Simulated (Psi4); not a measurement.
**BHF2 (SMILES FBF): M06-L/def2-TZVPD (sweep point 7)**

Aim: the vertical singlet–triplet gap of BHF2 at M06-L/def2-TZVPD (sweep point 7), from 2 runs. 

The results are computed with Psi4 1.11.

7 further runs of the same task are left out: 4 that didn't finish, 3 set aside as unsound or not needed.

## Step 1: The structure to begin with

BHF2 has 4 atoms, charge 0, and is taken as a singlet. SMILES: `FBF`. The shape is that of a PBE0-D4/def2-TZVP optimisation.

Bond lengths: F1–B2 1.313 Å, B2–F3 1.313 Å, B2–H4 1.191 Å. Angles: F1–B2–F3 118.1°, F1–B2–H4 121.0°, F3–B2–H4 121.0°.

## Step 2: A single-point energy at M06-L/def2-TZVPD (sweep point 7)

Input file input.dat:

```
memory 1600 MB

molecule {
  0 1
  F      2.18131087     0.86341587    -0.68389188
  B     -0.00359048    -0.05858151     0.04762110
  F     -2.07000600     0.99909820    -0.82940080
  H     -0.10771439    -1.80393256     1.46567158
  units bohr
  symmetry c1
}

set basis def2-TZVPD
set puream true
set scf_type pk
set dft_radial_points 150
set dft_spherical_points 974

energy_value, wavefunction = energy('m06-l', return_wfn=True)
```

Launch:

```console
psi4 input.dat output.dat -n 1
```

output.dat:

```text
[...]
  Running in c1 symmetry.
[...]
  Nuclear repulsion =   61.888554693034997
[...]
  Multiplicity = 1
[...]
  Nalpha       = 12
  Nbeta        = 12
[...]
    Number of basis functions: 126
[...]
   @RKS iter   1:  -225.22873683643527   -4.73110e-01   4.20675e-03 DIIS/ADIIS
[...]
   @RKS iter   7:  -225.31163129363574   -2.25493e-07   8.62526e-07 DIIS
[...]
    Orbital Energies [Eh]
    ---------------------
    Doubly Occupied:
       1A    -24.523777     2A    -24.523699     3A     -6.751817
       4A     -1.228587     5A     -1.202555     6A     -0.549546
       7A     -0.501164     8A     -0.473204     9A     -0.454851
      10A     -0.404795    11A     -0.385645    12A     -0.345570
[...]
  @RKS Final Energy:  -225.31163129363574
   => Energetics <=
    Nuclear Repulsion Energy =             61.8885546930349975
    One-Electron Energy =                -435.3278309656409988
    Two-Electron Energy =                 173.5550537402349960
    DFT Exchange-Correlation Energy =     -25.4274087612647577
    Empirical Dispersion Energy =           0.0000000000000000
    VV10 Nonlocal Energy =                  0.0000000000000000
    Total Energy =                       -225.3116312936357417
[...]
 Multipole Moments:
 ------------------------------------------------------------------------------------
     Multipole            Electronic (a.u.)      Nuclear  (a.u.)        Total (a.u.)
 ------------------------------------------------------------------------------------
 L = 1.  Multiply by 2.5417464519 to convert [e a0] to [Debye]
 Dipole X            :          0.0550045           -0.0675938           -0.0125892
 Dipole Y            :          0.9242781           -1.1322755           -0.2079974
 Dipole Z            :         -0.7509379            0.9199550            0.1690171
 Magnitude           :                                                    0.2683061
[...]
```

Run time: 42 s. Hardware: 1 thread of AMD EPYC 9R14 (Zen 4), shared host; peak memory 0.86 GiB.

## Step 3: The triplet at the same level

Input file job.inp:

```
memory 1600 mb

molecule {
  0 3
  F      2.18131087     0.86341587    -0.68389188
  B     -0.00359048    -0.05858151     0.04762110
  F     -2.07000600     0.99909820    -0.82940080
  H     -0.10771439    -1.80393256     1.46567158
  units au
  symmetry c1
}

set globals {
  basis def2-TZVPD
  reference uks
  puream true
  scf_type pk
  dft_radial_points 150
  dft_spherical_points 974
  maxiter 150
}

E, wfn = energy('m06-l', return_wfn=True)
print_variables()
```

Launch:

```console
psi4 job.inp job.out -n 1
```

job.out:

```text
[...]
  Running in c1 symmetry.
[...]
  Nuclear repulsion =   61.888554693034997
[...]
  Multiplicity = 3
[...]
  Nalpha       = 13
  Nbeta        = 11
[...]
    Number of basis functions: 126
[...]
   @UKS iter   1:  -224.95410126596727   -1.98475e-01   3.53394e-03 DIIS/ADIIS
[...]
   @UKS iter  10:  -225.02925130642188   -6.33473e-08   6.43072e-07 DIIS
[...]
   @S^2 Observed:                2.005427771E+00
[...]
    Orbital Energies [Eh]
    ---------------------
    Alpha Occupied:
       1A    -24.549681     2A    -24.549673     3A     -6.719565
       4A     -1.249962     5A     -1.225634     6A     -0.586082
       7A     -0.526421     8A     -0.523970     9A     -0.472096
      10A     -0.423062    11A     -0.421612    12A     -0.416210
      13A     -0.084983
    Alpha Virtual:
      14A     -0.003527    15A      0.027270    16A      0.041490
      17A      0.075966    18A      0.084599    19A      0.096019
      20A      0.098068    21A      0.123005    22A      0.126272
      23A      0.133693    24A      0.156578    25A      0.167817
[...]
  @UKS Final Energy:  -225.02925130642188
   => Energetics <=
    Nuclear Repulsion Energy =             61.8885546930349975
    One-Electron Energy =                -434.7962683755938542
    Two-Electron Energy =                 173.2306318085723547
    DFT Exchange-Correlation Energy =     -25.3521694324354137
    Empirical Dispersion Energy =           0.0000000000000000
    VV10 Nonlocal Energy =                  0.0000000000000000
    Total Energy =                       -225.0292513064218838
[...]
 Multipole Moments:
 ------------------------------------------------------------------------------------
     Multipole            Electronic (a.u.)      Nuclear  (a.u.)        Total (a.u.)
 ------------------------------------------------------------------------------------
 L = 1.  Multiply by 2.5417464519 to convert [e a0] to [Debye]
 Dipole X            :          0.0499025           -0.0675938           -0.0176912
 Dipole Y            :          0.8366291           -1.1322755           -0.2956464
 Dipole Z            :         -0.6798029            0.9199550            0.2401521
 Magnitude           :                                                    0.3813041
[...]
```

Run time: 92 s. Hardware: 1 thread of AMD EPYC 9R14 (Zen 4), shared host; peak memory 0.86 GiB.

## Step 4: What came out

At M06-L/def2-TZVPD (sweep point 7):

```
                                        quantity          value
                           singlet: total energy  -225.31163 Eh
                          singlet: dipole moment         0.68 D
                            singlet: HOMO energy       -9.40 eV
                            singlet: LUMO energy       -0.91 eV
                          singlet: HOMO–LUMO gap        8.50 eV
                           triplet: total energy  -225.02925 Eh
                          triplet: dipole moment         0.97 D
     triplet: HOMO energy (highest over α and β)       -2.31 eV
                                   triplet: ⟨S²⟩          2.005
vertical energy of the triplet above the singlet       7.684 eV
```

In words: At this shape the triplet lies 7.68 eV (741 kJ/mol) above the singlet.
